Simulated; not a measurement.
Bulk modulus (GPa) of solids drawn from the class of elemental solids other than molecular ones, at two levels: PBE (PAW), and r²SCAN (PAW).

```json
[
 {"solid": "grey tin (α-Sn)", "PBE": "35.1", "r²SCAN": "42.9", "shift (%)": "+22"},
 {"solid": "bcc Li", "PBE": "13.9", "r²SCAN": "13.1", "shift (%)": "-5.8"},
 {"solid": "fcc Pb", "PBE": "39.2", "r²SCAN": "43.7", "shift (%)": "+11.5"},
 {"solid": "fcc Cu", "PBE": "141", "r²SCAN": "162", "shift (%)": "+14.9"},
 {"solid": "hcp Ru", "PBE": "311", "r²SCAN": "337", "shift (%)": "+8.4"},
 {"solid": "fcc Ni", "PBE": "197", "r²SCAN": "218", "shift (%)": "+10.7"},
 {"solid": "fcc Sr", "PBE": "11.6", "r²SCAN": "11.7", "shift (%)": "+0.9"},
 {"solid": "hcp Os", "PBE": "397", "r²SCAN": "427", "shift (%)": "+7.6"},
 {"solid": "hcp Tl", "PBE": "26.2", "r²SCAN": "31.5", "shift (%)": "+20"},
 {"solid": "fcc Pt", "PBE": "248", "r²SCAN": "271", "shift (%)": "+9.3"}
]
```

The shifts run from -5.8 % to +22 %, with a median of +10.0 %.

Over all 10 rows r²SCAN is the larger in 9.

The program's runs of these crystals have no spin polarisation, but for fcc Ni. Meta-GGA and hybrid levels favour moments, which can bear on fcc Ni, fcc Pt.

Density-functional runs with spin start from parallel moments for fcc Ni.

Spin–orbit coupling is left out, also for the solids with elements from indium on (grey tin (α-Sn), fcc Pb, hcp Os, hcp Tl, fcc Pt); its size isn't shown.

Each level is taken at its own relaxed cell. Caveats: PBE overestimates the volume of hcp Tl by about a tenth, which goes with a softer crystal. The program's density-functional and Hartree–Fock values are scalar-relativistic unless marked +SOC, with PAW data made under PBE.
